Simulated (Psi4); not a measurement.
# CCSD/6-311+G(d,p) (sweep point 7) run of OF2 (oxygen difluoride)

What is the vertical ionisation energy of OF2 (oxygen difluoride) at CCSD/6-311+G** (sweep point 7)? 

The calculation is run with Psi4 1.11.

## (1) The molecule

OF2: 3 atoms, total charge 0, spin state singlet. SMILES: `FOF`. The shape is that of a GFN2-xTB optimisation.

Bond lengths: F1–O2 1.366 Å, O2–F3 1.366 Å. Angles: F1–O2–F3 106.0°.

## (2) A single-point energy at CCSD/6-311+G(d,p) (sweep point 7)

job.py

```python
import psi4

psi4.set_memory('1600 MB')
psi4.set_num_threads(1)
psi4.set_output_file('run.log', False)

molecule = psi4.geometry("""
F      0.956190    -0.330530     0.490900
O      0.000730     0.544900     0.060070
F     -0.956920    -0.214370    -0.550970
symmetry c1
""")

psi4.set_options({
    'basis': '6-311+G**',
    'puream': True,
    'scf_type': 'pk',
    'num_frozen_docc': 3,
})

e_tot = psi4.energy('ccsd', molecule=molecule)
print(f'total energy {e_tot:.8f} hartree = {e_tot * 27.211386:.5f} eV')
for k, v in sorted(psi4.core.scalar_variables().items()):
    print(f'{k:45s} {v:18.10f}')
```

The run is started by

```
$ python job.py
```

run.log:

```text
h
    h
    h

    -----------------------------------------------------------------------

    Memory:     1.5 GiB
    Threads:    1
                ecpint, einsums, f̶o̶r̶t̶e̶, gauxc, gcp, g̶d̶m̶a̶, geometric, g̶p̶u̶_̶d̶f̶c̶c̶,
                i̶n̶t̶e̶g̶r̶a̶t̶o̶r̶x̶x̶, i̶p̶i̶, libefp, m̶d̶i̶, m̶p̶2̶d̶, m̶r̶c̶c̶, ooo,
                o̶p̶e̶n̶f̶e̶r̶m̶i̶o̶n̶p̶s̶i̶4̶, pcmsolver, p̶s̶i̶4̶f̶o̶c̶k̶c̶i̶, p̶s̶i̶x̶a̶s̶,
                p̶y̶e̶i̶n̶s̶u̶m̶s̶, r̶e̶s̶p̶, s̶i̶m̶i̶n̶t̶, s̶n̶s̶m̶p̶2̶,
                v̶2̶r̶d̶m̶_̶c̶a̶s̶s̶c̶f̶

   => Loading Basis Set <=

    Name: 6-311+G**
    Role: ORBITAL
    Keyword: BASIS

         ---------------------------------------------------------
                                   SCF
                              RHF Reference
                        1 Threads,   1525 MiB Core
         ---------------------------------------------------------

  ==> Geometry <==

    Molecular point group: c1
    Full point group: Cs

    Geometry (in Angstrom), charge = 0, multiplicity = 1:

       Center              X                  Y                   Z               Mass
    ------------   -----------------  -----------------  -----------------  -----------------
         F            1.076021788424    -0.301595204058    -0.000000000000    18.998403162730
         O            0.031287121544     0.577850906411     0.000000000000    15.994914619570
         F           -1.102362677893    -0.184902310060    -0.000000000000    18.998403162730

  Running in c1 symmetry.

  Rotational constants: A =      2.21479  B =      0.37290  C =      0.31917 [cm^-1]
  Rotational constants: A =  66397.61378  B =  11179.34970  C =   9568.33202 [MHz]
  Nuclear repulsion =   75.433387251189458

  Charge       = 0
  Multiplicity = 1
  Electrons    = 26
  Nalpha       = 13
  Nbeta        = 13

  ==> Algorithm <==

  SCF Algorithm Type is PK.
  DIIS enabled.
  MOM disabled.
  Fractional occupation disabled.
  Guess Type is SAD.
  Energy threshold   = 1.00e-08
  Density threshold  = 1.00e-08
  Integral threshold = 1.00e-12

  ==> Primary Basis <==

  Basis Set: 6-311+G**
    Blend: 6-311+G**
    Number of shells: 30
    Number of basis functions: 66
    Number of Cartesian functions: 69
    Spherical Harmonics?: true
    Max angular momentum: 2

  ==> Integral Setup <==

  Using in-core PK algorithm.
   Calculation information:
      Number of atoms:                   3
      Number of AO shells:              30
      Number of primitives:             57
      Number of atomic orbitals:        69
      Number of basis functions:        66

      Integral cutoff                 1.00e-12
      Number of threads:                 1

  Performing in-core PK
  Using 4890732 doubles for integral storage.
  We computed 103392 shell quartets total.
  Whereas there are 108345 unique shell quartets.

  ==> DiskJK: Disk-Based J/K Matrices <==

    J tasked:                  Yes
    K tasked:                  Yes
    wK tasked:                  No
    Memory [MiB]:             1144
    Schwarz Cutoff:          1E-12

  Minimum eigenvalue in the overlap matrix is 2.5045470919E-03.
  Reciprocal condition number of the overlap matrix is 4.6751524061E-04.
    Using symmetric orthogonalization.

  ==> Pre-Iterations <==

  SCF Guess: Superposition of Atomic Densities via on-the-fly atomic UHF (no occupation information).

   -------------------------
    Irrep   Nso     Nmo
   -------------------------
     A         66      66
   -------------------------
    Total      66      66
   -------------------------

  ==> Iterations <==

                        Total Energy        Delta E     RMS |[F,P]|

   @RHF iter SAD:  -272.83930808618231   -2.72839e+02   0.00000e+00
   @RHF iter   1:  -273.45545642602326   -6.16148e-01   7.02840e-03 DIIS/ADIIS
   @RHF iter   2:  -273.50896556825052   -5.35091e-02   4.49529e-03 DIIS/ADIIS
   @RHF iter   3:  -273.53256523664379   -2.35997e-02   9.61031e-04 DIIS/ADIIS
   @RHF iter   4:  -273.53411519553691   -1.54996e-03   2.88319e-04 DIIS/ADIIS
   @RHF iter   5:  -273.53432555493958   -2.10359e-04   7.28334e-05 DIIS
   @RHF iter   6:  -273.53434579131465   -2.02364e-05   2.19607e-05 DIIS
   @RHF iter   7:  -273.53434838857351   -2.59726e-06   5.16077e-06 DIIS
   @RHF iter   8:  -273.53434852081341   -1.32240e-07   7.61668e-07 DIIS
   @RHF iter   9:  -273.53434852369656   -2.88316e-09   1.99049e-07 DIIS
   @RHF iter  10:  -273.53434852395782   -2.61252e-10   6.08424e-08 DIIS
   @RHF iter  11:  -273.53434852397675   -1.89289e-11   2.98088e-08 DIIS
   @RHF iter  12:  -273.53434852397953   -2.78533e-12   8.88928e-09 DIIS
  Energy and wave function converged.

  ==> Post-Iterations <==

    Orbital Energies [Eh]
    ---------------------

    Doubly Occupied:

       1A    -26.409641     2A    -26.409516     3A    -20.818862
       4A     -1.789224     5A     -1.657662     6A     -1.282464
       7A     -0.838415     8A     -0.824969     9A     -0.820108
      10A     -0.733622    11A     -0.691248    12A     -0.656897
      13A     -0.577127

    Virtual:

      14A      0.121457    15A      0.150602    16A      0.171823
      17A      0.229263    18A      0.238948    19A      0.268021
      20A      0.314144    21A      0.329168    22A      0.341047
      23A      0.341776    24A      0.351952    25A      0.417151
      26A      0.504587    27A      0.565787    28A      1.160564
      29A      1.177242    30A      1.201722    31A      1.410788
      32A      1.453950    33A      1.501022    34A      1.529227
      35A      1.555997    36A      1.663525    37A      1.680033
      38A      2.183432    39A      2.235842    40A      2.954798
      41A      2.972273    42A      2.998039    43A      3.059826
      44A      3.150415    45A      4.139491    46A      4.141493
      47A      4.147892    48A      4.152441    49A      4.168317
      50A      4.259040    51A      4.285669    52A      4.384403
      53A      4.608539    54A      4.616442    55A      5.315266
      56A      5.609930    57A      5.804988    58A      6.797619
      59A      6.828806    60A      6.832116    61A      6.905892
      62A      6.998181    63A      7.218653    64A     51.262074
      65A     68.663052    66A     68.664882

    Final Occupation by Irrep:
              A
    DOCC [    13 ]
    NA   [    13 ]
    NB   [    13 ]

  @RHF Final Energy:  -273.53434852397953

   => Energetics <=

    Nuclear Repulsion Energy =             75.4333872511894583
    One-Electron Energy =                -530.9159598273140546
    Two-Electron Energy =                 181.9482240521450933
    Total Energy =                       -273.5343485239794745

Computation Completed

Properties will be evaluated at   0.000000,   0.000000,   0.000000 [a0]

Properties computed using the SCF density matrix

 Multipole Moments:

 ------------------------------------------------------------------------------------
     Multipole            Electronic (a.u.)      Nuclear  (a.u.)        Total (a.u.)
 ------------------------------------------------------------------------------------

 L = 1.  Multiply by 2.5417464519 to convert [e a0] to [Debye]
 Dipole X            :         -0.0166092            0.0249991            0.0083899
 Dipole Y            :         -0.3207931            0.4617161            0.1409229
 Dipole Z            :         -0.0000000            0.0000000           -0.0000000
 Magnitude           :                                                    0.1411725

 ------------------------------------------------------------------------------------

	total time  =          1 seconds =       0.02 minutes
 MINTS: Wrapper to libmints.

   Calculation information:
      Number of threads:                 1
      Number of atoms:                   3
      Number of AO shells:              30
      Number of SO shells:              30
      Number of primitives:             57
      Number of atomic orbitals:        69
      Number of basis functions:        66

      Number of irreps:                  1
      Integral cutoff                 1.00e-12
      Number of functions per irrep: [  66 ]

 OEINTS: Overlap, kinetic, potential, dipole, and quadrupole integrals
         stored in file 35.

      Computing two-electron integrals...done
      Computed 1189865 non-zero two-electron integrals.
        Stored in file 33.

	Wfn Parameters:
	--------------------
	Wavefunction         = CCSD
	Number of irreps     = 1
	Number of MOs        = 66
	Number of active MOs = 63
	AO-Basis             = NONE
	Semicanonical        = false
	Reference            = RHF
	Print Level          = 1

	IRREP	# MOs	# FZDC	# DOCC	# SOCC	# VIRT	# FZVR
	-----	-----	------	------	------	------	------
	 A	   66	    3	    10	    0	    53	    0
	Transforming integrals...
	IWL integrals will be deleted.
	(OO|OO)...
	Presorting SO-basis two-electron integrals.
	Sorting File: SO Ints (nn|nn) nbuckets = 1
	Constructing frozen core operators
	Starting first half-transformation.
	Sorting half-transformed integrals.
	First half integral transformation complete.
	Starting second half-transformation.
	Two-electron integral transformation complete.
	(OO|OV)...
	Starting second half-transformation.
	Two-electron integral transformation complete.
	(OO|VV)...
	Starting second half-transformation.
	Two-electron integral transformation complete.
	(OV|OO)...
	Starting first half-transformation.
	Sorting half-transformed integrals.
	First half integral transformation complete.
	Starting second half-transformation.
	Two-electron integral transformation complete.
	(OV|OV)...
	Starting second half-transformation.
	Two-electron integral transformation complete.
	(OV|VV)...
	Starting second half-transformation.
	Two-electron integral transformation complete.
	(VV|OO)...
	Starting first half-transformation.
	Sorting half-transformed integrals.
	First half integral transformation complete.
	Starting second half-transformation.
	Two-electron integral transformation complete.
	(VV|OV)...
	Starting second half-transformation.
	Two-electron integral transformation complete.
	(VV|VV)...
	Starting second half-transformation.
	Two-electron integral transformation complete.
	Frozen core energy     =   -241.06604170292965

	Size of irrep 0 of <ab|cd> integrals:      7.890 (MW) /     63.124 (MB)
	Total:                                     7.890 (MW) /     63.124 (MB)

	Size of irrep 0 of <ia|bc> integrals:      1.489 (MW) /     11.910 (MB)
	Total:                                     1.489 (MW) /     11.910 (MB)

	Size of irrep 0 of tijab amplitudes:       0.281 (MW) /      2.247 (MB)
	Total:                                     0.281 (MW) /      2.247 (MB)

	Nuclear Rep. energy          =     75.43338725118946
	SCF energy                   =   -273.53434852397953
	One-electron energy          =   -196.05991260580566
	Two-electron energy          =     88.15821853356543
	Reference energy             =   -273.53434852398044

	total time  =          2 seconds =       0.03 minutes
            **************************
            *                        *
            *        CCENERGY        *
            *                        *
            **************************

    Nuclear Rep. energy (wfn)     =   75.433387251189458
    SCF energy          (wfn)     = -273.534348523979531
    Reference energy    (file100) = -273.534348523980441

    Input parameters:
    -----------------
    Wave function   =     CCSD
    Reference wfn   =     RHF
    Brueckner       =     No
    Memory (Mbytes) =     1600.0
    Maxiter         =     50
    R_Convergence   =     1.0e-07
    E_Convergence   =     1.0e-06
    Restart         =     Yes
    DIIS            =     Yes
    AO Basis        =     NONE
    ABCD            =     NEW
    Cache Level     =     2
    Cache Type      =     LOW
    Print Level     =     1
    Num. of threads =     1
    # Amps to Print =     10
    Print MP2 Amps? =     No
    Analyze T2 Amps =     No
    Print Pair Ener =     No
    Local CC        =     No
    SCS-MP2         =     False
    SCSN-MP2        =     False
    SCS-CCSD        =     False

MP2 correlation energy -0.6264820289225117
                Solving CC Amplitude Equations
                ------------------------------
  Iter             Energy              RMS        T1Diag      D1Diag    New D1Diag    D2Diag
  ----     ---------------------    ---------   ----------  ----------  ----------   --------
     0        -0.626482028922512    0.000e+00    0.000000    0.000000    0.000000    0.162677
     1        -0.609499672852928    7.015e-02    0.012052    0.028795    0.028795    0.166472
     2        -0.627541794641569    2.992e-02    0.011950    0.026638    0.026638    0.179646
     3        -0.633254392703594    1.366e-02    0.014674    0.034951    0.034951    0.187611
     4        -0.632882529675228    3.924e-03    0.015163    0.036199    0.036199    0.188632
     5        -0.632947206109861    2.241e-03    0.015571    0.037951    0.037951    0.189045
     6        -0.633024634156800    7.871e-04    0.015728    0.038679    0.038679    0.189023
     7        -0.633000247823862    3.485e-04    0.015785    0.038939    0.038939    0.188910
     8        -0.632993077712136    8.779e-05    0.015796    0.038987    0.038987    0.188888
     9        -0.632997088849267    3.429e-05    0.015801    0.038997    0.038997    0.188887
    10        -0.632993429115772    1.362e-05    0.015802    0.038998    0.038998    0.188884
    11        -0.632994440564141    5.280e-06    0.015802    0.038994    0.038994    0.188885
    12        -0.632994231842456    2.315e-06    0.015802    0.038995    0.038995    0.188884
    13        -0.632994337964565    1.029e-06    0.015802    0.038993    0.038993    0.188885
    14        -0.632994383489738    4.432e-07    0.015802    0.038993    0.038993    0.188885
    15        -0.632994370913743    2.046e-07    0.015802    0.038993    0.038993    0.188885
    16        -0.632994366424067    9.044e-08    0.015802    0.038993    0.038993    0.188885

    Iterations converged.

    Largest TIA Amplitudes:
              7   1        -0.0228689359
              8   0        -0.0218301802
              4   1         0.0203714751
              3   3        -0.0187752385
              4   5         0.0170833392
              5   0         0.0157536148
              6   8        -0.0146482694
              8  10        -0.0123264716
              2   0         0.0115551198
              5   7         0.0114275391

    Largest TIjAb Amplitudes:
      4   4   5   5        -0.0380613920
      8   8   0   0        -0.0324271177
      4   4   1   5        -0.0318232029
      4   4   5   1        -0.0318232029
      7   7   0   0        -0.0293127892
      8   8   1   1        -0.0290603760
      4   4   1   1        -0.0277834926
      8   8   1   5        -0.0270103345
      8   8   5   1        -0.0270103345
      4   8   5   0        -0.0267712877

    SCF energy       (wfn)                    = -273.534348523979531
    Reference energy (file100)                = -273.534348523980441

    Opposite-spin MP2 correlation energy      =   -0.461446072010805
    Same-spin MP2 correlation energy          =   -0.165035956911707
    Singles MP2 correlation energy            =   -0.000000000000000
    MP2 correlation energy                    =   -0.626482028922512
      * MP2 total energy                      = -274.160830552902951

    Opposite-spin CCSD correlation energy     =   -0.490763904104608
    Same-spin CCSD correlation energy         =   -0.142230462319459
    Singles CCSD correlation energy           =    0.000000000000000
    CCSD correlation energy                   =   -0.632994366424067
      * CCSD total energy                     = -274.167342890404484
```

On the terminal:

```text
total energy -274.16734289 hartree = -7460.47340 eV
CC D1 DIAGNOSTIC                                    0.0389931681
CC D2 DIAGNOSTIC                                    0.1888845351
CC NEW D1 DIAGNOSTIC                                0.0389931681
CC T1 DIAGNOSTIC                                    0.0158023185
CCSD CORRELATION ENERGY                            -0.6329943664
CCSD DOUBLES ENERGY                                -0.6329943664
CCSD ITERATIONS                                    16.0000000000
CCSD OPPOSITE-SPIN CORRELATION ENERGY              -0.4907639041
CCSD SAME-SPIN CORRELATION ENERGY                  -0.1422304623
CCSD SINGLES ENERGY                                 0.0000000000
CCSD TOTAL ENERGY                                -274.1673428904
CURRENT CORRELATION ENERGY                         -0.6329943664
CURRENT ENERGY                                   -274.1673428904
CURRENT REFERENCE ENERGY                         -273.5343485240
DD SOLVATION ENERGY                                 0.0000000000
HF KINETIC ENERGY                                 273.4032423047
HF POTENTIAL ENERGY                              -546.9375908287
HF TOTAL ENERGY                                  -273.5343485240
HF VIRIAL RATIO                                     2.0004795343
MP2 CORRELATION ENERGY                             -0.6264820289
MP2 DOUBLES ENERGY                                 -0.6264820289
MP2 OPPOSITE-SPIN CORRELATION ENERGY               -0.4614460720
MP2 SAME-SPIN CORRELATION ENERGY                   -0.1650359569
MP2 SINGLES ENERGY                                 -0.0000000000
MP2 TOTAL ENERGY                                 -274.1608305529
NUCLEAR REPULSION ENERGY                           75.4333872512
ONE-ELECTRON ENERGY                              -530.9159598273
PCM POLARIZATION ENERGY                             0.0000000000
PE ENERGY                                           0.0000000000
SCF ITERATION ENERGY                             -273.5343485240
SCF ITERATIONS                                     12.0000000000
SCF TOTAL ENERGY                                 -273.5343485240
TWO-ELECTRON ENERGY                               181.9482240521
```

Wall time 9.6 s (1 thread of AMD EPYC 7R43 (Zen 3), shared host); peak memory 0.33 GiB.

(Continued in part 2 of 2.)
